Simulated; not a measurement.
# C3H6O2: the cost of one run

Program: an electronic-structure code through its Python package. The levels of theory stand in the script. These are calculated values, not measurements.

**1. The system**

Bond lengths: O1–C2 1.378 Å, C2–C3 1.523 Å, C3–O4 1.497 Å, C2–C5 1.552 Å, O4–C5 1.462 Å, O1–H6 1.026 Å, C2–H7 1.121 Å, C3–H8 1.139 Å, C3–H9 1.065 Å, C5–H10 1.079 Å, C5–H11 1.075 Å. Angles (14 of 20 angles, heavy atoms first): O1–C2–C3 115.3°, O1–C2–C5 117.6°, C3–C2–C5 84.2°, C2–C3–O4 91.4°, C3–O4–C5 88.3°, C2–C5–O4 91.6°, O1–C2–H7 111.9°, C3–C2–H7 113.2°, C5–C2–H7 112.1°, C2–O1–H6 107.5°, C2–C3–H8 112.9°, C2–C3–H9 118.6°, O4–C3–H8 106.1°, O4–C3–H9 116.9°.

The script holds or builds the structure itself.

**2. The script**

Contents of c3h6o2.py:

```python
"""C3H6O2 at several levels of theory."""

from pathlib import Path
import warnings

import dft as az
import numpy as np

GEOMETRY = """
O    -1.33690    1.07820    0.19450
C    -0.07290    0.53000    0.23860
C     0.01890   -0.84140    0.89370
O     0.86210   -1.36140   -0.22860
C     0.43270   -0.21420   -1.02620
H    -1.28860    1.91680   -0.39450
H     0.68470    1.25780    0.63110
H     0.68490   -0.84750    1.81810
H    -0.88310   -1.36750    1.10150
H     1.30430    0.24020   -1.47210
H    -0.34070   -0.44820   -1.73560
"""


def main() -> None:
    warnings.simplefilter("ignore", az.DeckWarning)

    mol = az.Crystal.molecule()
    for line in GEOMETRY.strip().splitlines():
        symbol, *xyz = line.split()
        mol = mol.atom(symbol, [float(v) for v in xyz])

    calculation = mol.calculation().basis(gaussian="cc-pVDZ")

    print("functional    E (Ha)        dipole (D)   HOMO (eV)  LUMO (eV)")
    for name in ["pbe0", "b3lyp", "r2scan0", "cam_b3lyp", "hf"]:
        summary = calculation.functional(name).forces().orbitals().run(runs_dir="runs").report
        lines = Path(summary["orbitals_path"]).read_text().splitlines()
        field_of = lambda key: [line.split("=")[1].strip() for line in lines if line.startswith(key)]
        orbitals = [(27.211386 * float(e), s, float(n)) for e, s, n in zip(field_of("Ene="), field_of("Spin="), field_of("Occup="))]
        homo = max(e for e, _, n in orbitals if n > 0.5)
        lumo = min(e for e, _, n in orbitals if n < 0.5)
        dipole = 4.803205 * np.linalg.norm(summary["charge_distribution"]["dipole_moment_e_ang"])
        print(f"{name:10s} {summary['free_energy_ev'] / 27.211386246:14.6f} {dipole:9.3f} {homo:11.3f} {lumo:10.3f}")


if __name__ == "__main__":
    main()
```

**3. Launch**

Started as:

```
> python c3h6o2.py
```

What time and memory should one allow on 1 thread of Arm Neoverse V2, shared host?

About 20 s, with a peak of 0.3 GiB.
